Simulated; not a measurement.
The same path of BFH₃N (6 atoms, charge 0, multiplicity 1) was run twice with different band settings. Lost on the way: B1–F2, B1–H3. Made: F2–H3.

Computed with RKS CAM-B3LYP-D4/def2-SVP.

Relaxed end points:

```xyz
6
Properties=species:S:1:pos:R:3
B 0.146 0.021 0.039
F 0.225 -0.453 1.285
H 1.140 0.461 -0.483
N -1.076 -0.003 -0.623
H -1.920 -0.369 -0.198
H -1.193 0.342 -1.566
```

```xyz
6
Properties=species:S:1:pos:R:3
B -0.387 0.014 -0.252
F 1.992 -0.091 1.413
H 1.232 -0.044 0.849
N -1.532 0.035 -0.988
H -2.418 -0.314 -0.630
H -1.565 0.400 -1.938
```

Common settings: movable images 7; climbing image yes; spring 5.0 eV/Å²; optimiser quadratic models (default); force threshold 0.05 eV/Å; iteration limit 60; end points relaxed.

| run | start path |
| --- | --- |
| 1 | through a guess of the saddle point |
| 2 | straight line |

(1) What does each run give, and how far can it be trusted?

Results:

(1) Run 1: converged after 16 iterations, highest image 4.832 eV above the first end. Neighbouring images differ by up to 2.5 eV, so the band resolves the path poorly. A vibrational analysis at the climbing image gives one clearly imaginary mode, 802i cm⁻¹: a first-order saddle point.
Run 2: converged after 16 iterations, highest image 4.832 eV above the first end. Neighbouring images differ by up to 2.5 eV, so the band resolves the path poorly. Another band between the same ends (7 images) ends at a top of the same energy, where a vibrational analysis finds 1 clearly imaginary mode.
The orbitals stay closed-shell, which can raise the energy where a bond breaks towards radicals; this wasn't checked here.

Wall times: CAM-B3LYP-D4/def2-SVP relaxation (2 runs, 6 atoms), 2.9 to 20 s each; CAM-B3LYP-D4/def2-SVP vibrational analysis, 18 s; CAM-B3LYP-D4/def2-SVP path search (2 runs, 6 atoms), 75 to 77 s each. They ran on one thread of Intel Xeon 6975P-C (Granite Rapids). Launch command: `dft run input.yaml --threads 1 --pin off --max-ram 2048MiB --backend cpu --events-out ev --progress --plain --runs-dir out`. This isn't a like-for-like benchmark. The hosts were shared with other jobs. The program was a development build.
